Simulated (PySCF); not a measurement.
# Broadened absorption spectrum of C3HFO2

Species: C3HFO2.
Numbering: `[O:1]=[c:2]1[c:3]([OH:4])[c:5]1[F:6]` (hydrogens: H7 on O4)

Computed with TDDFT PBE0/def2-SVPD, vertical, gas phase, core orbitals frozen in the response in PySCF 2.14.0, density-fitted response routines. Isolated species at its PBE0-D3(BJ)/def2-SVP geometry (one conformer only). Torsions of this conformer, `[O:1]=[c:2]1[c:3]([OH:4])[c:5]1[F:6]`: H–O4–C3–C2 0°.

Each state is given a Gaussian of 0.4 eV full width at half maximum, with ε(max) = 2.175×10⁸ f / Δν̃ (Δν̃ the width in cm⁻¹). The cross-section is σ = 3.8235×10⁻²¹ ε cm², given in Mb (10⁻¹⁸ cm²). The width is an assumption, not a result. The curve ends short of the highest state used, and states not computed would add to its high-energy end.

| λ (nm) | σ (Mb) |
| --- | --- |
| 151.2 | 59.34 |
| 154.2 | 37.29 |
| 157.2 | 12.25 |
| 160.1 | 7.76 |
| 163.1 | 16.88 |
| 166.1 | 25.97 |
| 169.0 | 23.70 |
| 172.0 | 14.26 |
| 174.9 | 7.27 |
| 177.9 | 3.46 |
| 180.9 | 1.41 |
| 183.8 | 0.47 |
| 186.8 | 0.22 |
| 189.8 | 0.36 |
| 192.7 | 0.66 |
| 195.7 | 0.93 |
| 198.7 | 1.03 |
| 201.6 | 1.00 |
| 204.6 | 1.01 |
| 207.6 | 1.12 |
| 210.5 | 1.23 |
| 213.5 | 1.20 |
| 216.4 | 0.99 |
| 219.4 | 0.67 |
| 222.4 | 0.38 |
| 225.3 | 0.19 |
| 228.3 | 0.08 |
| 231.3 | 0.03 |
| 234.2 | 0.01 |
| 237.2 | 0.00 |

(1) Locate the maxima and give the states behind the curve.

(2) On this curve, what absorbance would a 10⁻³ mol/L sample give at 193 nm over a 1 cm path?

(3) Coming from long wavelengths, where does ε first pass 100 L mol⁻¹ cm⁻¹?

Results:

(1) 212 nm (5.86 eV), ε about 320, made up of S1 (90%); 199 nm (6.23 eV), ε about 270, made up of S2 (21%) and S4 (67%) (hardly more than a shoulder); 167 nm (7.43 eV), ε about 6900, made up of S6 (91%) (ε in L mol⁻¹ cm⁻¹; maxima over ε = 5, shares over 10%). At its high-energy end, 8.20 eV, the curve is still rising (ε about 16000, from S8 and S9). The states used: S1 5.83 eV (f 0.0044); S2 6.11 eV (f 0.0011); S3 6.26 eV (f 0.0002); S4 6.31 eV (f 0.0029); S5 7.10 eV (f 0.014); S6 7.42 eV (f 0.094); S7 7.60 eV (f 0.012); S8 8.19 eV (f 0.196); S9 8.38 eV (f 0.060); S10 8.80 eV (f 0.0001).

(2) 193 nm is 6.424 eV, where ε is about 180 L mol⁻¹ cm⁻¹, so A = ε c l ≈ 0.18 (Beer–Lambert, with the gas-phase spectrum and the assumed width).

(3) At about 222 nm (5.58 eV), 0.25 eV below S1.

The vertical ionisation energy (ΔSCF) is 10.09 eV, 1.29 eV above S10.

Time and hardware: the TDDFT PBE0/def2-SVPD run behind this (7 atoms in its input) took 26 s on one thread (processor not recorded).
